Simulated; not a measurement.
Basis-set extrapolation for `CSC(C)F` (PBE0-D4/def2-TZVP geometry, frozen core). Multiplicity 1, RHF reference.

|  | def2-TZVPP | def2-QZVPP |
| --- | --- | --- |
| HF | -614.744304 | -614.765622 |
| MP2 correlation | -0.951307 | -1.025163 |
| CCSD(T) correlation | -1.038207 | not run |

Energies in hartree. Use E(X) = E(∞) + A·exp(−7.88·√X) for Hartree–Fock and E(X) = E(∞) + B·X^(−2.97) for correlation, with X = 3 and 4, and add CCSD(T) minus MP2 of the smaller set to the MP2 limit.

Problem. What is the CCSD(T) energy at the basis-set limit?

Solution. HF limit: -614.765622 + (-0.021318) × 0.13774 = -614.76856. MP2 limit: -1.025163 + (-0.073856) × 0.74074 = -1.07987. Higher-order term: -1.038207 − (-0.951307) = -0.08690. Total: -615.93533 hartree, 401.2 kJ/mol below CCSD(T)/def2-TZVPP.

Wall-clock times of runs on this molecule (12 atoms): PBE0-D4/def2-TZVPP single point, 2.6 s; CCSD(T)/def2-TZVPP single point, 2.6 min. They ran on 4 threads of Arm Neoverse V2. The hosts were shared with other jobs. The program was a development build.
